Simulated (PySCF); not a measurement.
- shielding tensors at PBE0/pcSseg-1 (GIAO)
- geometry: PBE0-D3(BJ)/def2-SVP
- run in PySCF
- gas phase, non-relativistic, one averaged value for each set of equivalent atoms, one computed conformer

References, each an isolated molecule treated in the same way: ¹H and ¹³C vs TMS. Acid and N–H amide carbonyl carbons lie up to 10 ppm further downfield in solution (hydrogen bonding). Shifts are as computed. Against solution values, carbons near 30 ppm lie about +2 ppm off and those near 130 ppm about +4 ppm. Of 246 compounds with measured shifts, 49 miss one by over three times the rms of a fit or turn the order of signals round; such compounds aren't used in these exercises. OH and NH positions are gas-phase values without hydrogen bonding to other molecules.

**Question.** Order these molecules by the shift of their most shielded carbon-bound hydrogen, lowest δ first.
A. Cc1ccco1
B. C=C=C[Si](Cl)(Cl)Cl
C. C
D. O=C(O)CC(=O)O

**Answer.** C (0.32 ppm, hydrogen on a methane carbon), A (2.30 ppm, hydrogen on a methyl carbon on an aromatic ring), D (3.24 ppm, hydrogen on an sp3 CH2 α to a carbonyl), B (5.10 ppm, hydrogen on a terminal carbon of a cumulated C=C=C unit).

**Question.** Order these molecules by the shift of their most deshielded carbon, lowest δ first.
A. C=C=C[Si](Cl)(Cl)Cl
B. O=C(O)CC(=O)O
C. C
D. Cc1ccco1

**Answer.** C (-4.4 ppm, methane carbon), D (154.9 ppm, substituted aromatic carbon next to the ring oxygen), B (170.7 ppm, carboxylic acid carbon), A (228.9 ppm, central carbon of an allene).

**Question.** How many ¹³C and ¹H signals does each give (equivalence by symmetry and fast rotation, but not about amide C–N or C=N bonds)? `C`, `Cc1ccco1`, `O=C(O)CC(=O)O`, `C=C=C[Si](Cl)(Cl)Cl`

**Answer.** C: 1 C, 1 H; Cc1ccco1: 5 C, 4 H; O=C(O)CC(=O)O: 2 C, 2 H; C=C=C[Si](Cl)(Cl)Cl: 3 C, 2 H.

Timing: 4 timed runs behind this (PBE0/pcSseg-1 NMR shielding; inputs of 5 to 12 atoms) took 0.5 to 13 s of wall time each, on one thread of Intel Xeon at 2.3 GHz (where recorded). Some hosts were shared with other jobs, which can slow a run.
